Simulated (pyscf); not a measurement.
`[CH3][SiH2]` [doublet] + `[ClH]` → `[CH3][SiH2][Cl]` + `[H]` [doublet] (concerted two-bond exchange; doublet surface; H–Si, Cl–H broken, H–Si, Cl–Si formed). Optimised with ωB97X-D3(BJ)/def2-SVP in PySCF. MP2 and CC: frozen core, UHF for open shells. ΔMP2 is the change of the MP2 total energy from the triple- to the quadruple-zeta basis. Energies in kJ/mol from the separated reactants.

```
level                             barrier  reaction energy
--------------------------------  -------  ---------------
B3LYP-D3(BJ)/def2-TZVP               17.6            -24.4
PBE0-D3(BJ)/def2-TZVP                15.5            -33.2
ωB97M-D3(BJ)/def2-TZVP               26.8            -38.5
HF/def2-TZVP                         97.1            -45.2
MP2/def2-QZVPP                       40.6            -49.4
CCSD/def2-TZVPP                         …            -21.7
CCSD(T)/def2-TZVPP + ΔMP2(QZVPP)        …                …
```

Task: Complete the blanks.

Result: 
- CCSD/def2-TZVPP, barrier: 57.1
- CCSD(T)/def2-TZVPP + ΔMP2(QZVPP), barrier: 41.3
- CCSD(T)/def2-TZVPP + ΔMP2(QZVPP), reaction energy: -29.1

Of the functionals in the table, ωB97M-D3(BJ) is closest to CCSD(T)/def2-TZVPP + ΔMP2(QZVPP) in the barrier (14.5 kJ/mol apart) and PBE0-D3(BJ) least close (25.8 kJ/mol); that level has limits of its own. One saddle was located; it need not be the lowest between these sides. The CCSD(T) − MP2 part came from the unnamed code, without density fitting, on the same reference.
